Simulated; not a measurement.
Coupled-cluster diagnostics for the cluster C5 (the lowest singlet isomer of a short search).

Geometry of the singlet (PBE-D4/def2-SVP):

```xyz
5

C     0.000    0.000   -0.001
C    -1.485    1.795   -1.166
C     1.485   -1.793    1.167
C     0.739   -0.895    0.582
C    -0.739    0.894   -0.582
```

Correlated methods freeze 5 core orbitals. In CCSD on the charge 0 triplet the largest single amplitude is 0.30, so its Hartree–Fock determinant may place the open shell otherwise than the density functionals do. The structure comes from a short search, and lower isomers may exist.

Geometry of the charge 0 triplet (PBE-D4/def2-SVP):

| atom | x (Å) | y (Å) | z (Å) |
| --- | --- | --- | --- |
| C1 | -0.044 | 0.030 | -0.018 |
| C2 | 0.210 | -1.056 | -2.359 |
| C3 | -0.249 | 1.082 | 2.343 |
| C4 | -0.074 | 0.511 | 1.201 |
| C5 | 0.157 | -0.566 | -1.167 |

Geometry of the charge 0 quintet (PBE-D4/def2-SVP):

```xyz
5

C     0.000    0.000    0.000
C    -1.522    2.033   -0.456
C     1.522   -2.033    0.456
C     0.773   -1.033    0.232
C    -0.774    1.033   -0.232
```

Problem. Estimate the CCSD(T) correlation energy, the shares of MP2 and (T), T1 and the reference's ⟨S²⟩ for: charge 0, singlet, own geometry in def2-TZVPP; charge 0, triplet, own geometry in def2-TZVPP; charge 0, quintet, own geometry in def2-TZVPP; charge 1, doublet, vertical in def2-TZVPP; and the rough time on 4 threads of Arm Neoverse V2 on a shared host.

Solution. 
| state | basis | correlation (eV) | MP2 share (%) | (T) share (%) | T1 | ⟨S²⟩ (pure) | wall time | remarks |
| --- | --- | --- | --- | --- | --- | --- | --- | --- |
| charge 0, singlet, own geometry | def2-TZVPP | -20.810 | 92.8 | 7.9 | 0.025 | 0.00 (0.00) | 12 s | large T1 (0.025), restricted SCF unstable |
| charge 0, triplet, own geometry | def2-TZVPP | -18.205 | 82.0 | 6.3 | 0.084 | 3.37 (2.00) | 87 s | large T1 (0.084), spin-contaminated (⟨S²⟩ 3.37) |
| charge 0, quintet, own geometry | def2-TZVPP | -17.079 | 83.3 | 5.7 | 0.055 | 7.04 (6.00) | 47 s | large T1 (0.055), spin-contaminated (⟨S²⟩ 7.04) |
| charge 1, doublet, vertical | def2-TZVPP | -17.782 | 82.3 | 6.8 | 0.076 | 2.47 (0.75) | 54 s | flagged by the program, large T1 (0.076), spin-contaminated (⟨S²⟩ 2.47) |
Customary marks for T1 are 0.02 (closed shells), 0.045 (open shells) and about 0.05 (3d metals). T1 exceeds 0.02 in 4 of 4 rows and 0.045 in 3; the higher it lies, the less the single-reference result can be trusted.
